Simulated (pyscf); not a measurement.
Structures and frequencies: ωB97X-D3(BJ)/def2-SVP in PySCF.

O=Ta(F)(F)–Cl (SMILES [O]=[Ta]([F])([F])[Cl]) + HF (SMILES F) → O=Ta(F)(F)–F (SMILES [O]=[Ta]([F])([F])[F]) + HCl (SMILES Cl)
Surface: singlet. Broken: Cl–Ta, F–H. Formed: F–Ta, Cl–H. Give ΔE‡ and ΔE from ωB97M-D3(BJ)/def2-TZVP, relative to the separated reactants.

ΔE‡ = 1.1 kcal/mol, ΔE = -4.2 kcal/mol. Zero-point energy shifts the barrier by -0.8 kcal/mol. It is a four-centre exchange, with an imaginary mode of 571i cm⁻¹. On the reactant side the descent ends in an adduct with a F–Ta contact, 8.5 kcal/mol under the separated species and 8.8 kcal/mol under the saddle at ωB97X-D3(BJ)/def2-TZVP. On the product side the descent ends in an adduct with a Cl–Ta contact, 8.6 kcal/mol under the separated species and 9.2 kcal/mol under the saddle at ωB97X-D3(BJ)/def2-TZVP. What is counted as formed (F–Ta) is already present as a longer contact in the reactant adduct; forming that adduct is a step of its own. What is counted as broken (Cl–Ta) persists as a longer contact in the product adduct; parting that adduct is a step of its own. This is the saddle that the search found; another between the same sides may lie lower. Elements past Kr carry the def2 core potentials, without spin-orbit coupling.
